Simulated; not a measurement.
The input (input.yaml):

```yaml
crystal:
  periodic: [false, false, false]
  atoms:
    - { symbol: "N", position_ang: [-1.098875, 1.067047, -0.29429] }
    - { symbol: C, position_ang: [0.070448, 0.700428, 0.08797] }
    - { symbol: C, position_ang: [0.583017, -0.698432, 0.129331] }
    - { symbol: S, position_ang: [-0.282715, -2.012711, -0.315087] }
    - { symbol: H, position_ang: [-1.622309, 0.203243, -0.570198] }
    - { symbol: H, position_ang: [0.784991, 1.482332, 0.424236] }
    - { symbol: H, position_ang: [1.626643, -0.810006, 0.492338] }
basis:
  gaussian: { orbitals: def2-SVP }
hamiltonian:
  xc: pbe
  dispersion: d4
md:
  timestep: 0.5
  n_steps: 150
  ensemble: nvt_nose_hoover
  temperature: 700.0
  initial_velocities: maxwell_boltzmann
  seed: 871911
scf:
  lower_state_search: "off"
```

Launched with:

```bash
$ dft run input.yaml --threads 1 --pin off --max-ram 2048MiB --backend cpu --events-out ev --progress --plain --runs-dir out
```

Hardware: 1 thread of Arm Neoverse V2, with other jobs on the host.

Roughly how long does this run take, and how much memory?

2.6 min, with a peak of 0.092 GiB, for 151 ionic steps.
